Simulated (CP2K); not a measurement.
# AlNH3O (SMILES [NH2][Al][OH]): U-revPBE-D3(BJ)/TZV2P-MOLOPT-PBE-GTH (core potential), part 2 of 2

CP2K 2026.2.

**3. The distorted shape at the same level**

The input, calc.inp:

```
&global
  project_name calc
  run_type ENERGY
  print_level MEDIUM
&end

&force_eval
  method QS
  &dft
    basis_set_file_name BASIS_MOLOPT_UZH
    potential_file_name POTENTIAL_UZH
    multiplicity 2
    lsd T
    &qs
      method GPW
      eps_default 1.0E-10
    &end
    &mgrid
      cutoff 400
      rel_cutoff 50
      ngrids 4
    &end
    &poisson
      periodic NONE
      poisson_solver MULTIPOLE
    &end
    &scf
      scf_guess ATOMIC
      eps_scf 1.0E-05
      max_scf 40
      &ot
        minimizer DIIS
        preconditioner FULL_ALL
      &end
      &outer_scf
        eps_scf 1.0E-05
        max_scf 2
      &end
    &end
    &xc
      &xc_functional
        &pbe
          parametrization REVPBE
        &end
      &end
      &vdw_potential
        potential_type PAIR_POTENTIAL
        &pair_potential
          type DFTD3(BJ)
          parameter_file_name dftd3.dat
          reference_functional revPBE
          r_cutoff 15
        &end
      &end
    &end
    &print
      &moments
        periodic F
        reference COM
        max_moment 1
      &end
      &mo_cubes
        nlumo 2
        nhomo -1
        write_cube F
      &end
      &hirshfeld OFF
      &end
    &end
  &end
  &subsys
    &cell
      abc 10.8 9 10.5
      periodic NONE
    &end
    &coord
      UNIT bohr
      N     -1.0341923    -0.4854801    -0.4762393
      Al     1.8364906     0.1969000     1.0950679
      O      2.9682476    -2.1081879     3.0424307
      H     -1.9987085    -2.1178255    -0.2804637
      H     -2.6356010     1.6281880    -2.6395695
      H      4.5019493    -1.9316875     3.9789790
    &end
    &topology
      &center_coordinates
      &end
    &end
    &kind N
      basis_set TZV2P-MOLOPT-PBE-GTH-q5
      potential GTH-PBE-q5
    &end
    &kind Al
      basis_set TZV2P-MOLOPT-PBE-GTH-q3
      potential GTH-PBE-q3
    &end
    &kind O
      basis_set TZV2P-MOLOPT-PBE-GTH-q6
      potential GTH-PBE-q6
    &end
    &kind H
      basis_set TZV2P-MOLOPT-PBE-GTH-q1
      potential GTH-PBE-q1
    &end
  &end
&end
```

Started as:

```console
OMP_NUM_THREADS=1 cp2k.psmp calc.inp > calc.out
```

The program printed:

```text
CP2K| version string:                                       CP2K version 2026.2
 CP2K| Input file name                                                  calc.inp

 GLOBAL| Basis set file name                                    BASIS_MOLOPT_UZH
 GLOBAL| Potential file name                                       POTENTIAL_UZH
 GLOBAL| Coordinate file name                                      __STD_INPUT__
 GLOBAL| Method name                                                        CP2K
 GLOBAL| Project name                                                       calc
 GLOBAL| Run type                                                         ENERGY
 GLOBAL| FFT library                                                       FFTW3
 GLOBAL| Diagonalization library                                       ScaLAPACK
 GLOBAL| Global print level                                               MEDIUM
 GLOBAL| Total number of message passing processes                             1
 GLOBAL| Number of threads for this process                                    1
 GLOBAL| CPU model name                          AMD EPYC 9R45 96-Core Processor

 CELL| Volume [angstrom^3]:                                          1020.600000
 CELL| Vector a [angstrom]:      10.800     0.000     0.000   |a| =    10.800000
 CELL| Vector b [angstrom]:       0.000     9.000     0.000   |b| =     9.000000
 CELL| Vector c [angstrom]:       0.000     0.000    10.500   |c| =    10.500000
 CELL| Angle (b,c), alpha [degree]:                                    90.000000
 CELL| Angle (a,c), beta  [degree]:                                    90.000000
 CELL| Angle (a,b), gamma [degree]:                                    90.000000
 CELL| Numerically orthorhombic:                                             YES
 CELL| Periodicity                                                          NONE

 GENERATE|  Preliminary Number of Bonds generated:                             0
 GENERATE|  Achieved consistency in connectivity generation.

 PW_GRID| Information for grid number                                          1
 PW_GRID| Cutoff [a.u.]                                                     27.3
 PW_GRID| spherical cutoff:                                                   NO
 PW_GRID|   Bounds   1              0      49                Points:          50
 PW_GRID|   Bounds   2              0      49                Points:          50
 PW_GRID|   Bounds   3              0      49                Points:          50
 PW_GRID| Volume element (a.u.^3)  0.5510E-01     Volume (a.u.^3)      6887.3503
 PW_GRID| Grid span                                                    HALFSPACE

 DFT| Spin unrestricted (spin-polarized) Kohn-Sham calculation               UKS
 DFT| Multiplicity                                                             2
 DFT| Number of spin states                                                    2
 DFT| Charge                                                                   0
 DFT| Self-interaction correction (SIC)                                       NO
 DFT| Cutoffs: density                                              1.000000E-10
 DFT|          gradient                                             1.000000E-10
 DFT|          tau                                                  1.000000E-10
 DFT|          cutoff_smoothing_range                               0.000000E+00
 DFT| XC density smoothing                                                  NONE
 DFT| XC derivatives                                                          PW

 FUNCTIONAL| PBE:

 vdW POTENTIAL|                                                   Pair Potential
 vdW POTENTIAL|          DFT-D3 (Version 3.1)
 vdW POTENTIAL|          Potential Form: S. Grimme et al, JCP 132: 154104 (2010)
 vdW POTENTIAL|          BJ Damping: S. Grimme et al, JCC 32: 1456 (2011)
 vdW POTENTIAL|          Cutoff Radius [Bohr]:                             28.35
 vdW POTENTIAL|          s6 Scaling Factor:                               1.0000
 vdW POTENTIAL|          a1 Damping Factor:                               0.5238
 vdW POTENTIAL|          s8 Scaling Factor:                               2.3550
 vdW POTENTIAL|          a2 Damping Factor:                               3.5016
 vdW POTENTIAL|          Cutoff for CN calculation:                   0.1000E-05

 QS| Method:                                                                 GPW
 QS| Density plane wave grid type                        NON-SPHERICAL FULLSPACE
 QS| Number of grid levels:                                                    4
 QS| Density cutoff [a.u.]:                                                200.0
 QS| Multi grid cutoff [a.u.]: 1) grid level                               200.0
 QS|                           2) grid level                                66.7
 QS|                           3) grid level                                22.2
 QS|                           4) grid level                                 7.4
 QS| Grid level progression factor:                                          3.0
 QS| Relative density cutoff [a.u.]:                                        25.0
 QS| Interaction thresholds: eps_pgf_orb:                                1.0E-05
 QS|                         eps_filter_matrix:                          0.0E+00
 QS|                         eps_core_charge:                            1.0E-12
 QS|                         eps_rho_gspace:                             1.0E-10
 QS|                         eps_rho_rspace:                             1.0E-10
 QS|                         eps_gvg_rspace:                             1.0E-05
 QS|                         eps_ppl:                                    1.0E-02
[... 196 lines left out ...]
 Energy components [Hartree]           Total Energy ::           -9.545362808313
[... 1 line left out ...]
                                     Kinetic Energy ::            6.745978583142
[... 2 lines left out ...]
                                        Core Energy ::          -15.540228649107
[... 1 line left out ...]
                                     Coulomb Energy ::            8.157869495356
[... 1 line left out ...]
                       Local Pseudopotential Energy ::          -23.273152293080
[... 22 lines left out ...]
                  Iteration          Convergence                     Energy [au]
[... 8 lines left out ...]
                                        Band Energy ::           -0.563449843561
[... 1 line left out ...]
                                   Potential Energy ::           -2.548334006183
[... 2 lines left out ...]
                                          XC Energy ::           -0.601283014900
[... 1 line left out ...]
                       Total Pseudopotential Energy ::           -3.482904944851
[... 1 line left out ...]
                    Nonlocal Pseudopotential Energy ::            0.477749287202
[... 30 lines left out ...]
 Energy components [Hartree]           Total Energy ::          -15.655143728266
[... 1 line left out ...]
                                     Kinetic Energy ::           11.764067744784
[... 2 lines left out ...]
                                        Core Energy ::          -26.135412074758
[... 1 line left out ...]
                                     Coulomb Energy ::           13.634266781510
[... 1 line left out ...]
                       Local Pseudopotential Energy ::          -39.243587898816
[... 21 lines left out ...]
                  Iteration          Convergence                     Energy [au]
[... 7 lines left out ...]
                                        Band Energy ::           -0.198799540676
[... 1 line left out ...]
                                   Potential Energy ::           -0.887017633158
[... 2 lines left out ...]
                                          XC Energy ::           -0.244447840446
[... 1 line left out ...]
                       Total Pseudopotential Energy ::           -0.960851778720
[... 1 line left out ...]
                    Nonlocal Pseudopotential Energy ::            0.000000000000
[... 48 lines left out ...]
  Decoupling Energy:                                               0.0030066801
[... 3 lines left out ...]
  Decoupling Energy:                                               0.0013670091
[... 3 lines left out ...]
  Decoupling Energy:                                               0.0004336971
[... 3 lines left out ...]
  Decoupling Energy:                                               0.0002830101
[... 3 lines left out ...]
  Decoupling Energy:                                               0.0003038955
[... 3 lines left out ...]
  Decoupling Energy:                                               0.0003541106
[... 3 lines left out ...]
  Decoupling Energy:                                               0.0003686801
[... 3 lines left out ...]
  Decoupling Energy:                                               0.0003910478
[... 3 lines left out ...]
  Decoupling Energy:                                               0.0003946455
[... 3 lines left out ...]
  Decoupling Energy:                                               0.0004112460
[... 3 lines left out ...]
  Decoupling Energy:                                               0.0004167957
[... 3 lines left out ...]
  Decoupling Energy:                                               0.0004202326
[... 3 lines left out ...]
  Decoupling Energy:                                               0.0004227043
[... 3 lines left out ...]
  Decoupling Energy:                                               0.0004227169
[... 3 lines left out ...]
  Decoupling Energy:                                               0.0004238793
[... 3 lines left out ...]
  Decoupling Energy:                                               0.0004264209
[... 3 lines left out ...]
  Decoupling Energy:                                               0.0004282931
[... 3 lines left out ...]
  Decoupling Energy:                                               0.0004289890
[... 1 line left out ...]
  Decoupling Energy:                                               0.0004291503
    36 OT DIIS     0.15E+00    1.3     0.00001146       -29.7556322771 -2.06E-07
  Decoupling Energy:                                               0.0004292262
    37 OT DIIS     0.15E+00    1.3     0.00000940       -29.7556323995 -1.22E-07

  *** SCF run converged in    37 steps ***

  Electronic density on regular grids:        -17.0000000000        0.0000000000
  Core density on regular grids:               16.9999999987       -0.0000000013
  Total charge density on r-space grids:       -0.0000000013
  Total charge density g-space grids:          -0.0000000013

  Overlap energy of the core charge distribution:               0.00000014965441
  Self energy of the core charge distribution:                -76.24986222651356
  Core Hamiltonian energy:                                     21.63087677343754
  Hartree energy:                                              32.67444523590830
  Exchange-correlation energy:                                 -7.80270605004156
  Dispersion energy:                                           -0.00838628189514

  Total energy:                                               -29.75563239945001

  outer SCF iter =    1 RMS gradient =   0.94E-05 energy =        -29.7556323995
  outer SCF loop converged in   1 iterations or   37 steps

  Integrated spin density:                                          1.0000000000
  Integrated absolute spin density:                                 1.1231196001
  Ideal and single determinant S**2 :                    0.750000       0.758378

 !-----------------------------------------------------------------------------!
                     Mulliken Population Analysis

 #  Atom  Element  Kind  Atomic population (alpha,beta) Net charge  Spin moment
       1     N        1         2.661424     2.746416    -0.407840    -0.084991
       2     Al       2         1.705949     0.766549     0.527502     0.939401
       3     O        3         3.228146     3.201285    -0.429430     0.026861
       4     H        4         0.494533     0.468594     0.036873     0.025939
       5     H        4         0.471860     0.375611     0.152530     0.096249
       6     H        4         0.438088     0.441546     0.120366    -0.003459
 # Total charge and spin        9.000000     8.000000     0.000000     1.000000

 !-----------------------------------------------------------------------------!

 ELECTRIC/MAGNETIC MOMENTS
  Reference Point [Bohr]             10.64479284      8.12107950     10.46146793
  Charges
    Electronic=    -17.00000000    Core=    17.00000000    Total=     0.00000000
  Dipoles are based on the traditional operator.
  Dipole moment [Debye]
    X=  0.4956251E+00 Y=  0.9089723E+00 Z= -0.1216829E+00  Total=      1.0424402

  Eigenvalues of the occupied subspace spin            1
 ---------------------------------------------
      -0.88814468     -0.70681350     -0.44640123     -0.38480594
      -0.30855625     -0.29939369     -0.27490751     -0.21039963
      -0.17891125
 Fermi Energy [eV] :   -4.868423

  Eigenvalues of the occupied subspace spin            2
 ---------------------------------------------
      -0.88386864     -0.70762600     -0.44337708     -0.37742811
      -0.30213536     -0.29178504     -0.27280238     -0.20988491
 Fermi Energy [eV] :   -5.711259

  Using OT eigensolver for additional unoccupied orbitals spin            1
  Lowest Eigenvalues of the unoccupied subspace spin            1
 -----------------------------------------------------
 WARNING : did not converge in ot_eigensolver
 number of iterations          299  exceeded maximum
 current gradient / target gradient   1.2758644581330666E-004  /    1.0000000000000001E-005
      -0.13923156     -0.03995220

  Using OT eigensolver for additional unoccupied orbitals spin            2
  Lowest Eigenvalues of the unoccupied subspace spin            2
 -----------------------------------------------------
 WARNING : did not converge in ot_eigensolver
 number of iterations          299  exceeded maximum
 current gradient / target gradient   1.3526198712431750E-004  /    1.0000000000000001E-005
      -0.13564765     -0.09604463

 HOMO - LUMO gap [eV] :    1.079739
 HOMO - LUMO gap [eV] :    2.020099

 ENERGY| Total FORCE_EVAL ( QS ) energy [hartree]            -29.755632399450008

 MEMORY| Estimated peak process memory [MiB]                                1158

 -------------------------------------------------------------------------------
 ----                             MULTIGRID INFO                            ----
 -------------------------------------------------------------------------------
 count for grid        1:          47870          cutoff [a.u.]          200.00
 count for grid        2:          26242          cutoff [a.u.]           66.67
 count for grid        3:          15582          cutoff [a.u.]           22.22
 count for grid        4:           8707          cutoff [a.u.]            7.41
 total gridlevel count  :          98401

 -------------------------------------------------------------------------------
 -                                                                             -
 -                                T I M I N G                                  -
 -                                                                             -
 -------------------------------------------------------------------------------
 SUBROUTINE                       CALLS  ASD         SELF TIME        TOTAL TIME
                                MAXIMUM       AVERAGE  MAXIMUM  AVERAGE  MAXIMUM
 CP2K                                 1  1.0    0.072    0.072   49.217   49.217
 qs_energies                          1  2.0    0.000    0.000   48.846   48.846
 scf_env_do_scf                       1  3.0    0.000    0.000   47.057   47.057
 scf_env_do_scf_inner_loop           37  4.0    0.002    0.002   45.840   45.840
 qs_ks_update_qs_env                 38  5.0    0.000    0.000   39.448   39.448
 rebuild_ks_matrix                   37  6.0    0.000    0.000   39.445   39.445
 qs_ks_build_kohn_sham_matrix        37  7.0    0.005    0.005   39.445   39.445
 qs_vxc_create                       37  8.0    0.001    0.001   32.279   32.279
 xc_vxc_pw_create                    37  9.0    0.513    0.513   32.278   32.278
 fft_wrap_pw1pw2                   1232 10.4    0.009    0.009   26.664   26.664
 fft_wrap_pw1pw2_200                782 11.9    0.157    0.157   25.646   25.646
 xc_rho_set_and_dset_create          37 10.0    0.641    0.641   19.419   19.419
 xc_pw_derive                       444 11.0    0.003    0.003   16.285   16.285
 fft3d_s                           1233 12.4   12.808   12.808   12.818   12.818
 xc_functional_eval                  37 11.0    0.000    0.000   12.031   12.031
 -------------------------------------------------------------------------------

 -------------------------------------------------------------------------------
```

Wall time 50 s (1 thread of AMD EPYC 9R45 (Zen 5), shared host); peak memory 1.1 GiB.

**4. Outcome**

This closing draws on all 2 parts.

At U-revPBE-D3(BJ)/TZV2P-MOLOPT-PBE-GTH (core potential):

```
                                                         quantity          value
                                        first shape: total energy   -29.88988 Eh
                                       first shape: dipole moment         0.78 D
                  first shape: HOMO energy (highest over α and β)       -4.70 eV
                   first shape: LUMO energy (lowest over α and β)       -2.57 eV
                                   first shape: dispersion energy  -19.92 kJ/mol
                                                first shape: ⟨S²⟩          0.753
                                    distorted shape: total energy   -29.75563 Eh
                                   distorted shape: dipole moment         1.04 D
              distorted shape: HOMO energy (highest over α and β)       -4.87 eV
               distorted shape: LUMO energy (lowest over α and β)       -3.79 eV
                               distorted shape: dispersion energy  -22.02 kJ/mol
                                            distorted shape: ⟨S²⟩          0.758
energy change with the N1–H5 bond stretched from 1.006 to 1.811 Å       3.653 eV
```

In words: With the N1–H5 bond stretched from 1.006 to 1.811 Å the energy rises by 3.65 eV (352 kJ/mol). The first shape isn't relaxed at this level, so the change isn't measured from a minimum.
